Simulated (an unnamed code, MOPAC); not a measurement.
Process, species as SMILES: [CH-]1[C@H]2[C@@H]1C2 → C=[C-]C=C

Wanted: isomerisation energy (enthalpy at 298 K), in kcal/mol. Conventions: non-relativistic; spin-orbit terms left out; no dispersion term unless named. Ab initio and DFT rows: single points at B3LYP-D3(BJ) geometries (unnamed code), with unscaled harmonic terms from B3LYP/6-31G* at its own minima. Semi-empirical rows: MOPAC heats of formation at their own minima for 298 K. Anions need diffuse functions, which STO-3G, LANL2DZ, def2-SVP, cc-pVDZ and Pople sets without + lack.

| species | coefficient | E at HF/STO-3G (unnamed code), Eh | E at PBE/def2-TZVPD (unnamed code), Eh | H(298 K) - E, kcal/mol | heat of formation at PM3 (MOPAC), kcal/mol |
|---|---|---|---|---|---|
| [CH-]1[C@@H]2C[C@H]12 | -1 | -152.15405 | -155.12832 | 46.81 | 114.91 |
| C=[C-]C=C | +1 | -152.20119 | -155.19272 | 47.05 | 52.35 |

 1 Eh = 627.5095 kcal/mol.

### Question
Compute it at each level from the table.

### Answer

- HF/STO-3G: the sum of coefficient times E is -0.04714 Eh, or -29.58 kcal/mol; the thermal terms add 0.24. Result: -29.3 kcal/mol.
- PBE/def2-TZVPD: the sum of coefficient times E is -0.06440 Eh, or -40.41 kcal/mol; the thermal terms add 0.24. Result: -40.2 kcal/mol.
- PM3: the sum of coefficient times heat of formation is -62.56 kcal/mol; it needs no thermal term.
